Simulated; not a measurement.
A nudged elastic band was laid between two geometries of H4O2Si (7 atoms, charge 0, multiplicity 1).

The calculation used an electronic-structure code, RKS B3LYP-D4/def2-SVP.

```json
{
  "movable images": "5",
  "climbing image": "yes",
  "spring": "5.0 eV/Å²",
  "optimiser": "quadratic models (default)",
  "start path": "IDPP",
  "force threshold": "0.05 eV/Å",
  "iteration limit": "60",
  "end points": "relaxed"
}
```

Initial state:

```xyz
7
Properties=species:S:1:pos:R:3
O -1.430 -0.134 0.271
Si 0.121 0.415 0.015
O 1.198 -0.808 -0.330
H -1.883 -0.524 -0.487
H 0.197 1.307 -1.171
H 0.472 1.112 1.279
H 1.386 -1.436 0.377
```

Final state:

```xyz
7
Properties=species:S:1:pos:R:3
O -1.464 -0.065 0.317
Si 0.126 0.396 0.155
O 1.209 -0.862 0.283
H -1.897 -0.490 -0.432
H 0.315 1.067 -1.169
H 0.400 1.290 1.297
H 1.373 -1.404 -0.496
```

Question: Which bonds break or form, and what moves?

Answer: No bond is made or broken. The dihedral O1–Si2–O3–H7 goes from -67 to 82°.

Question: Give the energies along the band, and the barrier.

Answer: The forces met the threshold. The highest image is number 3 of 0 to 6, 0.087 eV above the first end and 0.024 eV above the last; the last end lies 0.063 eV above the first. A vibrational analysis at the climbing image gives one clearly imaginary mode, 251i cm⁻¹: a first-order saddle point.

| image | path coordinate (Å) | energy (eV) | dihedral O1–Si2–O3–H7 (°) |
| --- | --- | --- | --- |
| 0 | 0.00 | 0.000 | -67 |
| 1 | 0.27 | 0.018 | -43 |
| 2 | 0.55 | 0.064 | -16 |
| 3 | 0.82 | 0.087 | 12 |
| 4 | 1.10 | 0.076 | 39 |
| 5 | 1.37 | 0.065 | 63 |
| 6 | 1.64 | 0.063 | 82 |

Question: What is the geometry of the highest image?

Answer: 
```xyz
7
Properties=species:S:1:pos:R:3
O -1.315 -0.295 0.320
Si 0.157 0.448 0.073
O 1.393 -0.667 0.043
H -1.833 -0.525 -0.460
H 0.125 1.199 -1.217
H 0.395 1.366 1.211
H 1.138 -1.595 -0.015
```

Question: What are the harmonic wavenumbers there?

Answer: 251i, 208, 304, 626, 744, 768, 835, 875, 914, 987, 996, 2200, 2267, 3881, 3883 cm⁻¹.

Run time: 83 s on 1 thread of Arm Neoverse V1 (shared host), peak memory 0.12 GiB.
